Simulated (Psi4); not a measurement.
Conformational energy of C4H8, SMILES CCC=C. Scanned: dihedral C1–C2–C3–C4; all other coordinates were relaxed at GFN2-xTB. Points at φ and −φ are mirror images. Heavy atoms are numbered in the order of the SMILES C=CCC, hydrogens after them in the order of the atoms that carry them; the mirror image has the same energies with the sign of each dihedral reversed.

PBE/def2-TZVP // GFN2-xTB (Psi4); PBE-D3(BJ)/def2-TZVP // GFN2-xTB (Psi4); B3LYP-D3(BJ)/def2-TZVP // GFN2-xTB (Psi4); MP2/cc-pVTZ = DF-MP2 (frozen core)/cc-pVTZ // GFN2-xTB (Psi4).

Energies relative to the lowest point of each profile, in kJ/mol; the last columns give the difference from MP2:

```json
[
 {"φ / °": "-165", "PBE/def2-TZVP": "6.7", "PBE-D3(BJ)/def2-TZVP": "7.1", "B3LYP-D3(BJ)/def2-TZVP": "7.1", "MP2/cc-pVTZ": "7.9", "PBE/def2-TZVP − MP2/cc-pVTZ": "-1.2", "PBE-D3(BJ)/def2-TZVP − MP2/cc-pVTZ": "-0.8", "B3LYP-D3(BJ)/def2-TZVP − MP2/cc-pVTZ": "-0.8"},
 {"φ / °": "-150", "PBE/def2-TZVP": "3.5", "PBE-D3(BJ)/def2-TZVP": "3.9", "B3LYP-D3(BJ)/def2-TZVP": "3.8", "MP2/cc-pVTZ": "4.4", "PBE/def2-TZVP − MP2/cc-pVTZ": "-0.9", "PBE-D3(BJ)/def2-TZVP − MP2/cc-pVTZ": "-0.5", "B3LYP-D3(BJ)/def2-TZVP − MP2/cc-pVTZ": "-0.6"},
 {"φ / °": "-135", "PBE/def2-TZVP": "0.9", "PBE-D3(BJ)/def2-TZVP": "1.3", "B3LYP-D3(BJ)/def2-TZVP": "1.1", "MP2/cc-pVTZ": "1.4", "PBE/def2-TZVP − MP2/cc-pVTZ": "-0.4", "PBE-D3(BJ)/def2-TZVP − MP2/cc-pVTZ": "-0.1", "B3LYP-D3(BJ)/def2-TZVP − MP2/cc-pVTZ": "-0.3"},
 {"φ / °": "-120", "PBE/def2-TZVP": "0.0", "PBE-D3(BJ)/def2-TZVP": "0.3", "B3LYP-D3(BJ)/def2-TZVP": "0.0", "MP2/cc-pVTZ": "0.0", "PBE/def2-TZVP − MP2/cc-pVTZ": "0.0", "PBE-D3(BJ)/def2-TZVP − MP2/cc-pVTZ": "0.3", "B3LYP-D3(BJ)/def2-TZVP − MP2/cc-pVTZ": "0.0"},
 {"φ / °": "-105", "PBE/def2-TZVP": "1.2", "PBE-D3(BJ)/def2-TZVP": "1.3", "B3LYP-D3(BJ)/def2-TZVP": "1.0", "MP2/cc-pVTZ": "0.8", "PBE/def2-TZVP − MP2/cc-pVTZ": "0.4", "PBE-D3(BJ)/def2-TZVP − MP2/cc-pVTZ": "0.5", "B3LYP-D3(BJ)/def2-TZVP − MP2/cc-pVTZ": "0.3"},
 {"φ / °": "-90", "PBE/def2-TZVP": "4.1", "PBE-D3(BJ)/def2-TZVP": "4.1", "B3LYP-D3(BJ)/def2-TZVP": "3.8", "MP2/cc-pVTZ": "3.4", "PBE/def2-TZVP − MP2/cc-pVTZ": "0.7", "PBE-D3(BJ)/def2-TZVP − MP2/cc-pVTZ": "0.7", "B3LYP-D3(BJ)/def2-TZVP − MP2/cc-pVTZ": "0.4"},
 {"φ / °": "-75", "PBE/def2-TZVP": "7.7", "PBE-D3(BJ)/def2-TZVP": "7.5", "B3LYP-D3(BJ)/def2-TZVP": "7.3", "MP2/cc-pVTZ": "6.9", "PBE/def2-TZVP − MP2/cc-pVTZ": "0.8", "PBE-D3(BJ)/def2-TZVP − MP2/cc-pVTZ": "0.6", "B3LYP-D3(BJ)/def2-TZVP − MP2/cc-pVTZ": "0.4"},
 {"φ / °": "-60", "PBE/def2-TZVP": "9.9", "PBE-D3(BJ)/def2-TZVP": "9.6", "B3LYP-D3(BJ)/def2-TZVP": "9.3", "MP2/cc-pVTZ": "9.3", "PBE/def2-TZVP − MP2/cc-pVTZ": "0.6", "PBE-D3(BJ)/def2-TZVP − MP2/cc-pVTZ": "0.3", "B3LYP-D3(BJ)/def2-TZVP − MP2/cc-pVTZ": "0.1"},
 {"φ / °": "-45", "PBE/def2-TZVP": "9.1", "PBE-D3(BJ)/def2-TZVP": "8.7", "B3LYP-D3(BJ)/def2-TZVP": "8.6", "MP2/cc-pVTZ": "8.8", "PBE/def2-TZVP − MP2/cc-pVTZ": "0.2", "PBE-D3(BJ)/def2-TZVP − MP2/cc-pVTZ": "-0.1", "B3LYP-D3(BJ)/def2-TZVP − MP2/cc-pVTZ": "-0.3"},
 {"φ / °": "-30", "PBE/def2-TZVP": "5.7", "PBE-D3(BJ)/def2-TZVP": "5.3", "B3LYP-D3(BJ)/def2-TZVP": "5.3", "MP2/cc-pVTZ": "5.6", "PBE/def2-TZVP − MP2/cc-pVTZ": "0.0", "PBE-D3(BJ)/def2-TZVP − MP2/cc-pVTZ": "-0.3", "B3LYP-D3(BJ)/def2-TZVP − MP2/cc-pVTZ": "-0.3"},
 {"φ / °": "-15", "PBE/def2-TZVP": "2.0", "PBE-D3(BJ)/def2-TZVP": "1.6", "B3LYP-D3(BJ)/def2-TZVP": "1.8", "MP2/cc-pVTZ": "2.0", "PBE/def2-TZVP − MP2/cc-pVTZ": "-0.1", "PBE-D3(BJ)/def2-TZVP − MP2/cc-pVTZ": "-0.5", "B3LYP-D3(BJ)/def2-TZVP − MP2/cc-pVTZ": "-0.3"},
 {"φ / °": "0", "PBE/def2-TZVP": "0.4", "PBE-D3(BJ)/def2-TZVP": "0.0", "B3LYP-D3(BJ)/def2-TZVP": "0.3", "MP2/cc-pVTZ": "0.6", "PBE/def2-TZVP − MP2/cc-pVTZ": "-0.1", "PBE-D3(BJ)/def2-TZVP − MP2/cc-pVTZ": "-0.6", "B3LYP-D3(BJ)/def2-TZVP − MP2/cc-pVTZ": "-0.3"},
 {"φ / °": "15", "PBE/def2-TZVP": "2.0", "PBE-D3(BJ)/def2-TZVP": "1.6", "B3LYP-D3(BJ)/def2-TZVP": "1.8", "MP2/cc-pVTZ": "2.0", "PBE/def2-TZVP − MP2/cc-pVTZ": "-0.1", "PBE-D3(BJ)/def2-TZVP − MP2/cc-pVTZ": "-0.5", "B3LYP-D3(BJ)/def2-TZVP − MP2/cc-pVTZ": "-0.3"},
 {"φ / °": "30", "PBE/def2-TZVP": "5.7", "PBE-D3(BJ)/def2-TZVP": "5.3", "B3LYP-D3(BJ)/def2-TZVP": "5.3", "MP2/cc-pVTZ": "5.6", "PBE/def2-TZVP − MP2/cc-pVTZ": "0.0", "PBE-D3(BJ)/def2-TZVP − MP2/cc-pVTZ": "-0.3", "B3LYP-D3(BJ)/def2-TZVP − MP2/cc-pVTZ": "-0.3"},
 {"φ / °": "45", "PBE/def2-TZVP": "9.1", "PBE-D3(BJ)/def2-TZVP": "8.7", "B3LYP-D3(BJ)/def2-TZVP": "8.6", "MP2/cc-pVTZ": "8.8", "PBE/def2-TZVP − MP2/cc-pVTZ": "0.2", "PBE-D3(BJ)/def2-TZVP − MP2/cc-pVTZ": "-0.1", "B3LYP-D3(BJ)/def2-TZVP − MP2/cc-pVTZ": "-0.3"},
 {"φ / °": "60", "PBE/def2-TZVP": "9.9", "PBE-D3(BJ)/def2-TZVP": "9.6", "B3LYP-D3(BJ)/def2-TZVP": "9.3", "MP2/cc-pVTZ": "9.3", "PBE/def2-TZVP − MP2/cc-pVTZ": "0.6", "PBE-D3(BJ)/def2-TZVP − MP2/cc-pVTZ": "0.3", "B3LYP-D3(BJ)/def2-TZVP − MP2/cc-pVTZ": "0.1"},
 {"φ / °": "75", "PBE/def2-TZVP": "7.7", "PBE-D3(BJ)/def2-TZVP": "7.5", "B3LYP-D3(BJ)/def2-TZVP": "7.3", "MP2/cc-pVTZ": "6.9", "PBE/def2-TZVP − MP2/cc-pVTZ": "0.8", "PBE-D3(BJ)/def2-TZVP − MP2/cc-pVTZ": "0.6", "B3LYP-D3(BJ)/def2-TZVP − MP2/cc-pVTZ": "0.4"},
 {"φ / °": "90", "PBE/def2-TZVP": "4.1", "PBE-D3(BJ)/def2-TZVP": "4.1", "B3LYP-D3(BJ)/def2-TZVP": "3.8", "MP2/cc-pVTZ": "3.4", "PBE/def2-TZVP − MP2/cc-pVTZ": "0.7", "PBE-D3(BJ)/def2-TZVP − MP2/cc-pVTZ": "0.7", "B3LYP-D3(BJ)/def2-TZVP − MP2/cc-pVTZ": "0.4"},
 {"φ / °": "105", "PBE/def2-TZVP": "1.2", "PBE-D3(BJ)/def2-TZVP": "1.3", "B3LYP-D3(BJ)/def2-TZVP": "1.0", "MP2/cc-pVTZ": "0.8", "PBE/def2-TZVP − MP2/cc-pVTZ": "0.4", "PBE-D3(BJ)/def2-TZVP − MP2/cc-pVTZ": "0.5", "B3LYP-D3(BJ)/def2-TZVP − MP2/cc-pVTZ": "0.3"},
 {"φ / °": "120", "PBE/def2-TZVP": "0.0", "PBE-D3(BJ)/def2-TZVP": "0.3", "B3LYP-D3(BJ)/def2-TZVP": "0.0", "MP2/cc-pVTZ": "0.0", "PBE/def2-TZVP − MP2/cc-pVTZ": "0.0", "PBE-D3(BJ)/def2-TZVP − MP2/cc-pVTZ": "0.3", "B3LYP-D3(BJ)/def2-TZVP − MP2/cc-pVTZ": "0.0"},
 {"φ / °": "135", "PBE/def2-TZVP": "0.9", "PBE-D3(BJ)/def2-TZVP": "1.3", "B3LYP-D3(BJ)/def2-TZVP": "1.1", "MP2/cc-pVTZ": "1.4", "PBE/def2-TZVP − MP2/cc-pVTZ": "-0.4", "PBE-D3(BJ)/def2-TZVP − MP2/cc-pVTZ": "-0.1", "B3LYP-D3(BJ)/def2-TZVP − MP2/cc-pVTZ": "-0.3"},
 {"φ / °": "150", "PBE/def2-TZVP": "3.5", "PBE-D3(BJ)/def2-TZVP": "3.9", "B3LYP-D3(BJ)/def2-TZVP": "3.8", "MP2/cc-pVTZ": "4.4", "PBE/def2-TZVP − MP2/cc-pVTZ": "-0.9", "PBE-D3(BJ)/def2-TZVP − MP2/cc-pVTZ": "-0.5", "B3LYP-D3(BJ)/def2-TZVP − MP2/cc-pVTZ": "-0.6"},
 {"φ / °": "165", "PBE/def2-TZVP": "6.7", "PBE-D3(BJ)/def2-TZVP": "7.1", "B3LYP-D3(BJ)/def2-TZVP": "7.1", "MP2/cc-pVTZ": "7.9", "PBE/def2-TZVP − MP2/cc-pVTZ": "-1.2", "PBE-D3(BJ)/def2-TZVP − MP2/cc-pVTZ": "-0.8", "B3LYP-D3(BJ)/def2-TZVP − MP2/cc-pVTZ": "-0.8"},
 {"φ / °": "180", "PBE/def2-TZVP": "8.2", "PBE-D3(BJ)/def2-TZVP": "8.6", "B3LYP-D3(BJ)/def2-TZVP": "8.6", "MP2/cc-pVTZ": "9.5", "PBE/def2-TZVP − MP2/cc-pVTZ": "-1.3", "PBE-D3(BJ)/def2-TZVP − MP2/cc-pVTZ": "-0.9", "B3LYP-D3(BJ)/def2-TZVP − MP2/cc-pVTZ": "-0.9"}
]
```

PBE/def2-TZVP is furthest from MP2/cc-pVTZ at 180 (-1.3 kJ/mol, below); its mean absolute difference over the points is 0.5 kJ/mol.

PBE-D3(BJ)/def2-TZVP is furthest from MP2/cc-pVTZ at 180 (-0.9 kJ/mol, below); its mean absolute difference over the points is 0.5 kJ/mol.

B3LYP-D3(BJ)/def2-TZVP is furthest from MP2/cc-pVTZ at 180 (-0.9 kJ/mol, below); its mean absolute difference over the points is 0.3 kJ/mol.
